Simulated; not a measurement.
Species: C3H6, charge 0, singlet. C3H6 (prop-1-ene, SMILES C(=C)C).
B3LYP-D3(BJ)/def2-TZVP minimum from the program:
```xyz
9

C      1.2882     0.1370     0.0119
C      0.0047     0.4726     0.0011
H      1.6023    -0.9010     0.0124
H      2.0710     0.8846     0.0207
H     -0.2612     1.5267     0.0011
C     -1.1384    -0.4921    -0.0114
H     -0.7888    -1.5254    -0.0106
H     -1.7831    -0.3471     0.8604
H     -1.7673    -0.3432    -0.8940
```
Charge 0, spin multiplicity 1.

Property: enthalpy of formation at 298 K (by atomisation, with harmonic B3LYP-D3(BJ) thermal terms and the atoms' measured values of the G2/97 table; no spin-orbit terms), in kcal/mol. Open shells are spin-unrestricted; no spin-orbit coupling. CBS(X,Y): correlation extrapolated as X^-3, Hartree-Fock from the larger set. A bracket is a step between two methods taken in the basis named. The functionals are non-relativistic, so their misses hold any scalar relativity. Double hybrids freeze cores in their MP2 part. 'core' is core correlation in cc-pwCVTZ, 'X2C' scalar relativity in cc-pVTZ-DK, both at CCSD(T). For partners of very few electrons the exact lower level stands in for a higher one.

Measured: 4.9 kcal/mol, 20.4 kJ/mol (Active Thermochemical Tables 1.112 (ions: stationary electron), as tabulated in the package chemicals); atomic spin-orbit terms, which the calculations lack, would raise the computed values.

Question: How far off this value is PBE/def2-TZVPD, in which direction, and which of these levels come nearer: B3LYP/def2-TZVPD, PBE0/def2-TZVPD, wB97M-V/def2-TZVPD, B2PLYP/def2-TZVPD, CCSD(T)/CBS(cc-pVTZ,cc-pVQZ) + core + X2C?

Answer: PBE gives -7.0 kcal/mol, 11.9 kcal/mol below it. Errors of the others: B3LYP/def2-TZVPD 3.5; PBE0/def2-TZVPD -1.3; wB97M-V/def2-TZVPD 0.5; B2PLYP/def2-TZVPD 10.1; CCSD(T)/CBS(cc-pVTZ,cc-pVQZ) + core + X2C -0.7; CCSD(T)/CBS(cc-pVTZ,cc-pVQZ) + [CCSDT(Q) - CCSD(T)]/cc-pVDZ + core + X2C -1.1 kcal/mol. Nearer than PBE: B3LYP/def2-TZVPD, PBE0/def2-TZVPD, wB97M-V/def2-TZVPD, B2PLYP/def2-TZVPD, CCSD(T)/CBS(cc-pVTZ,cc-pVQZ) + core + X2C, CCSD(T)/CBS(cc-pVTZ,cc-pVQZ) + [CCSDT(Q) - CCSD(T)]/cc-pVDZ + core + X2C.
